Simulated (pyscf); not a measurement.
# Four-centre exchange: GaH₃ + HCl → Cl–GaH₂ + H₂

Gas phase, singlet surface, charge 0. Bonds broken: Ga1–H2, Cl5–H6. Bonds formed: Ga1–Cl5, H2–H6. PySCF, gas phase, ωB97X-D3(BJ)/def2-SVP geometries.

Transition state (Å):

```xyz
6

Ga    -1.2936    -0.6701    -0.0687
H     -0.9149     0.0126     1.4374
H     -0.2505    -1.7428    -0.4748
H     -2.7948    -0.4811    -0.4068
Cl    -0.2102     1.5390    -0.5229
H     -0.5076     0.8692     0.7810
```

One imaginary mode, 1000i cm⁻¹; descent along it reached the two sides named, in the forms told below.

```json
[
 {"bond": "Ga1–H2", "change": "breaks", "reactant side (Å)": "1.576", "saddle": "1.696", "product side": "2.530"},
 {"bond": "Cl5–H6", "change": "breaks", "reactant side (Å)": "1.287", "saddle": "1.496", "product side": "3.0"},
 {"bond": "Ga1–Cl5", "change": "forms", "reactant side (Å)": "2.7", "saddle": "2.502", "product side": "2.161"},
 {"bond": "H2–H6", "change": "forms", "reactant side (Å)": "2.8", "saddle": "1.154", "product side": "0.763"}
]
```

Electronic energies relative to the separated reactants (kcal/mol):

```csv
level,barrier,reaction energy,reverse barrier
ωB97X-D3(BJ)/def2-TZVP,1.0,-29.4,30.3
PBE/def2-TZVP,-3.4,-27.2,23.8
r²SCAN/def2-TZVP,-3.4,-28.9,25.5
B3LYP-D3(BJ)/def2-TZVP,1.1,-27.8,28.9
PBE0-D3(BJ)/def2-TZVP,-1.6,-27.4,25.8
M06-2X/def2-TZVP,-0.1,-31.8,31.7
ωB97M-D3(BJ)/def2-TZVP,3.5,-26.4,29.9
HF/def2-TZVP,16.9,-26.6,43.4
```

With ωB97M-D3(BJ)/def2-TZVP energies and thermal terms (ideal gas, 1 atm, RRHO with modes under 100 cm⁻¹ raised to 100, one conformer, R ln 2 for chiral ones without a mode under 150 cm⁻¹), in kcal/mol:

| T (K) | ΔH‡ | ΔG‡ | ΔH | ΔG |
|---|---|---|---|---|
| 298 | 3.2 | 12.0 | -26.9 | -26.1 |
| 600 | 2.9 | 21.1 | -26.3 | -25.6 |
| 900 | 3.1 | 30.2 | -25.9 | -25.4 |
| 1200 | 3.5 | 39.2 | -25.7 | -25.3 |

On the reactant side the descent ends in a complex, 7.4 kcal/mol under the separated species and 8.3 kcal/mol under the saddle at ωB97X-D3(BJ)/def2-TZVP. At PBE, r²SCAN, PBE0-D3(BJ) and, by only 0.1 kcal/mol, M06-2X the saddle lies under the separated reactants, which points to a path from their complex (located at ωB97X-D3(BJ) alone). This is the saddle that the search found; another between the same sides may lie lower. Elements up to Kr have no core potential and no relativistic terms here.
